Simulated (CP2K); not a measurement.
**C4H8 (1-butene): PBE/DZVP-MOLOPT-SR-GTH (core potential)**

What is the vertical singlet–triplet gap of C4H8 (1-butene) at PBE/DZVP-MOLOPT-SR-GTH (core potential)? 

Program for the calculation: CP2K 2026.2.

### 1 The molecule

C4H8 has 12 atoms, charge 0, and is taken as a singlet. SMILES: `C=CCC`. The shape is that of a PBE0-D4/def2-TZVP optimisation. This is one conformer, not always the lowest.

Bond lengths: C1–C2 1.325 Å, C2–C3 1.492 Å, C3–C4 1.525 Å, C1–H5 1.086 Å, C1–H6 1.084 Å, C2–H7 1.090 Å, C3–H8 1.094 Å, C3–H9 1.097 Å, C4–H10 1.093 Å, C4–H11 1.092 Å, C4–H12 1.092 Å. Some angles: C1–C2–C3 125.3°, C2–C3–C4 112.5°, C1–C2–H7 118.9°, C3–C2–H7 115.8°, C2–C1–H5 121.3°, C2–C1–H6 121.7°, C2–C3–H8 109.5°, C2–C3–H9 109.0°, C4–C3–H8 110.2°, C4–C3–H9 108.9°.

### 2 The energy at PBE/DZVP-MOLOPT-SR-GTH (core potential)

Input file molecule.inp:

```
&GLOBAL
 PROJECT_NAME molecule
 RUN_TYPE ENERGY
 PRINT_LEVEL MEDIUM
&END

&FORCE_EVAL
 METHOD QS
 &DFT
  BASIS_SET_FILE_NAME BASIS_MOLOPT
  POTENTIAL_FILE_NAME GTH_POTENTIALS
  CHARGE 0
  MULTIPLICITY 1
  &QS
   METHOD GPW
   EPS_DEFAULT 1.0E-10
  &END
  # plane-wave cutoff in Ry
  &MGRID
   CUTOFF 400
   REL_CUTOFF 50
   NGRIDS 4
  &END
  # no periodic images
  &POISSON
   PERIODIC NONE
   POISSON_SOLVER MULTIPOLE
  &END
  &SCF
   SCF_GUESS ATOMIC
   EPS_SCF 1.0E-06
   MAX_SCF 40
   &OT ON
    MINIMIZER DIIS
    PRECONDITIONER FULL_ALL
   &END
   &OUTER_SCF
    EPS_SCF 1.0E-06
    MAX_SCF 10
   &END
  &END
  # exchange and correlation
  &XC
   &XC_FUNCTIONAL PBE
   &END
  &END
  # extra output
  &PRINT
   &MOMENTS
    PERIODIC F
    REFERENCE COM
    MAX_MOMENT 1
   &END
   &MO_CUBES
    NLUMO 3
    NHOMO -1
    WRITE_CUBE F
   &END
   &HIRSHFELD OFF
   &END
  &END
 &END
 &SUBSYS
  # box in angstrom
  &CELL
   ABC [angstrom] 9.8 12.3 9.7
   PERIODIC NONE
  &END
  &COORD
   C     -0.102800     1.905000     0.560800
   C      0.327700     0.889700    -0.174300
   C     -0.446000    -0.352500    -0.465500
   C      0.258200    -1.608200     0.036200
   H     -1.092900     1.899200     1.007100
   H      0.512900     2.778300     0.742300
   H      1.330000     0.935100    -0.599700
   H     -1.442300    -0.274800    -0.019600
   H     -0.593000    -0.436900    -1.549400
   H      1.253200    -1.704600    -0.406500
   H      0.380200    -1.579000     1.121300
   H     -0.308300    -2.506700    -0.218800
  &END
  &TOPOLOGY
   &CENTER_COORDINATES
   &END
  &END
  &KIND C
   BASIS_SET DZVP-MOLOPT-SR-GTH-q4
   POTENTIAL GTH-PBE-q4
  &END
  &KIND H
   BASIS_SET DZVP-MOLOPT-SR-GTH-q1
   POTENTIAL GTH-PBE-q1
  &END
 &END
&END
```

Run with:

```sh
$ OMP_NUM_THREADS=1 cp2k.psmp -i molecule.inp -o molecule.out
```

Log:

```text
CP2K| version string:                                       CP2K version 2026.2
[...]
 GLOBAL| Method name                                                        CP2K
[...]
 GLOBAL| Run type                                                         ENERGY
[...]
 DFT| Spin restricted Kohn-Sham (RKS) calculation                            RKS
 DFT| Multiplicity                                                             1
[...]
 DFT| Charge                                                                   0
[...]
 FUNCTIONAL| PBE:
 QS| Method:                                                                 GPW
[...]
 QS| Density cutoff [a.u.]:                                                200.0
[...]
 QS| Relative density cutoff [a.u.]:                                        25.0
[...]
                             - Atoms:                                         12
[...]
                             - Spherical basis functions:                     92
[...]
 Number of electrons:                                                         24
[...]
     1 OT DIIS     0.15E+00    3.2     0.19848545       -24.7683601249 -2.48E+01
[...]
    22 OT DIIS     0.15E+00    3.6     0.00000068       -27.4894038311 -3.75E-11
  *** SCF run converged in    22 steps ***
[...]
  Overlap energy of the core charge distribution:               0.00000354500695
  Self energy of the core charge distribution:                -64.62382337801597
  Core Hamiltonian energy:                                     20.81061696022054
  Hartree energy:                                              26.18968183009428
  Exchange-correlation energy:                                 -9.86588278845484
  Total energy:                                               -27.48940383114904
[...]
                     Mulliken Population Analysis
 #  Atom  Element  Kind  Atomic population                           Net charge
       1     C        1          4.136242                             -0.136242
       2     C        1          4.007822                             -0.007822
       3     C        1          4.184993                             -0.184993
       4     C        1          4.266525                             -0.266525
       5     H        2          0.951129                              0.048871
       6     H        2          0.946787                              0.053213
       7     H        2          0.941044                              0.058956
       8     H        2          0.913362                              0.086638
       9     H        2          0.907668                              0.092332
      10     H        2          0.916366                              0.083634
      11     H        2          0.913925                              0.086075
      12     H        2          0.914138                              0.085862
[...]
  Dipole moment [Debye]
    X= -0.2043210E-01 Y= -0.4094377E+00 Z= -0.1450543E+00  Total=      0.4348534
[...]
 HOMO - LUMO gap [eV] :    5.735956
 ENERGY| Total FORCE_EVAL ( QS ) energy [hartree]            -27.489403831149044
[...]
```

Wall time 81 s (1 thread of AMD EPYC 7R43 (Zen 3), shared host); peak memory 0.92 GiB.

### 3 The triplet at the same level

Input file molecule.xyz:

```xyz
12

C     -0.102800     1.905000     0.560800
C      0.327700     0.889700    -0.174300
C     -0.446000    -0.352500    -0.465500
C      0.258200    -1.608200     0.036200
H     -1.092900     1.899200     1.007100
H      0.512900     2.778300     0.742300
H      1.330000     0.935100    -0.599700
H     -1.442300    -0.274800    -0.019600
H     -0.593000    -0.436900    -1.549400
H      1.253200    -1.704600    -0.406500
H      0.380200    -1.579000     1.121300
H     -0.308300    -2.506700    -0.218800
```

Input file calc.inp:

```
&FORCE_EVAL
    METHOD Quickstep
    &DFT
        BASIS_SET_FILE_NAME BASIS_MOLOPT
        POTENTIAL_FILE_NAME GTH_POTENTIALS
        MULTIPLICITY 3
        UKS T
        &QS
            METHOD GPW
            EPS_DEFAULT 1.0E-10
        &END
        &MGRID
            CUTOFF 400
            REL_CUTOFF 50
            NGRIDS 4
        &END
        &POISSON
            PERIODIC NONE
            POISSON_SOLVER MULTIPOLE
        &END
        &SCF
            SCF_GUESS ATOMIC
            EPS_SCF 1.0E-06
            MAX_SCF 30
            &OT
                MINIMIZER DIIS
                PRECONDITIONER FULL_SINGLE_INVERSE
            &END
            &OUTER_SCF
                EPS_SCF 1.0E-06
                MAX_SCF 10
            &END
        &END
        &XC
            &XC_FUNCTIONAL PBE
            &END
        &END
        &PRINT
            &MOMENTS
                PERIODIC F
                REFERENCE COM
                MAX_MOMENT 1
            &END
            &MO_CUBES
                NLUMO 3
                NHOMO -1
                WRITE_CUBE F
            &END
            &HIRSHFELD OFF
            &END
        &END
    &END
    &SUBSYS
        &CELL
            ABC 9.8 12.3 9.7
            PERIODIC NONE
        &END
        &TOPOLOGY
            COORD_FILE_NAME molecule.xyz
            COORD_FILE_FORMAT XYZ
            &CENTER_COORDINATES
            &END
        &END
        &KIND C
            BASIS_SET DZVP-MOLOPT-SR-GTH-q4
            POTENTIAL GTH-PBE-q4
        &END
        &KIND H
            BASIS_SET DZVP-MOLOPT-SR-GTH-q1
            POTENTIAL GTH-PBE-q1
        &END
    &END
&END

&GLOBAL
    PROJECT calc
    RUN_TYPE ENERGY
    PRINT_LEVEL MEDIUM
&END
```

Run with:

```sh
$ OMP_NUM_THREADS=1 cp2k.psmp -i calc.inp > calc.out 2>&1
```

Log:

```text
CP2K| version string:                                       CP2K version 2026.2
[...]
 GLOBAL| Method name                                                        CP2K
[...]
 GLOBAL| Run type                                                         ENERGY
[...]
 DFT| Spin unrestricted (spin-polarized) Kohn-Sham calculation               UKS
 DFT| Multiplicity                                                             3
[...]
 DFT| Charge                                                                   0
[...]
 FUNCTIONAL| PBE:
 QS| Method:                                                                 GPW
[...]
 QS| Density cutoff [a.u.]:                                                200.0
[...]
 QS| Relative density cutoff [a.u.]:                                        25.0
[...]
                             - Atoms:                                         12
[...]
                             - Spherical basis functions:                     92
[...]
 Number of electrons:                                                         13
[...]
     1 OT DIIS     0.80E-01    6.5     0.07842883       -24.7069538688 -2.47E+01
[...]
    15 OT DIIS     0.80E-01    6.8     0.00000031       -27.3277882974 -9.93E-10
  *** SCF run converged in    15 steps ***
[...]
  Overlap energy of the core charge distribution:               0.00000354500695
  Self energy of the core charge distribution:                -64.62382337801597
  Core Hamiltonian energy:                                     21.13863791438878
  Hartree energy:                                              26.09277317198946
  Exchange-correlation energy:                                 -9.93537955073906
  Total energy:                                               -27.32778829736985
[...]
                     Mulliken Population Analysis
 #  Atom  Element  Kind  Atomic population (alpha,beta) Net charge  Spin moment
       1     C        1         2.567202     1.562004    -0.129206     1.005198
       2     C        1         2.474508     1.538199    -0.012707     0.936309
       3     C        1         2.083513     2.106982    -0.190495    -0.023469
       4     C        1         2.158580     2.107477    -0.266057     0.051103
       5     H        2         0.472310     0.476488     0.051202    -0.004178
       6     H        2         0.468321     0.474109     0.057571    -0.005788
       7     H        2         0.464450     0.474410     0.061140    -0.009960
       8     H        2         0.457457     0.458218     0.084326    -0.000761
       9     H        2         0.477902     0.431144     0.090955     0.046758
      10     H        2         0.457344     0.458679     0.083977    -0.001335
      11     H        2         0.457039     0.458429     0.084532    -0.001389
      12     H        2         0.461374     0.453862     0.084763     0.007512
[...]
  Dipole moment [Debye]
    X= -0.1127020E-01 Y= -0.3062303E+00 Z= -0.1189711E+00  Total=      0.3287220
[...]
 HOMO - LUMO gap [eV] :    3.019285
 ENERGY| Total FORCE_EVAL ( QS ) energy [hartree]            -27.327788297369850
[...]
```

Run time: 5.2 min. Hardware: 1 thread of AMD EPYC 7R43 (Zen 3), shared host; peak memory 1.2 GiB.

### 4 What came out

Level: PBE/DZVP-MOLOPT-SR-GTH (core potential).

| quantity | value |
| --- | --- |
| singlet: total energy | -27.48940 Eh |
| singlet: dipole moment | 0.43 D |
| singlet: HOMO energy | -6.09 eV |
| singlet: LUMO energy | -0.36 eV |
| singlet: HOMO–LUMO gap | 5.74 eV |
| triplet: total energy | -27.32779 Eh |
| triplet: dipole moment | 0.33 D |
| triplet: HOMO energy (highest over α and β) | -1.62 eV |
| triplet: ⟨S²⟩ | 2.007 |
| vertical energy of the triplet above the singlet | 4.398 eV |

What this shows: At this shape the triplet lies 4.40 eV (101 kcal/mol) above the singlet.
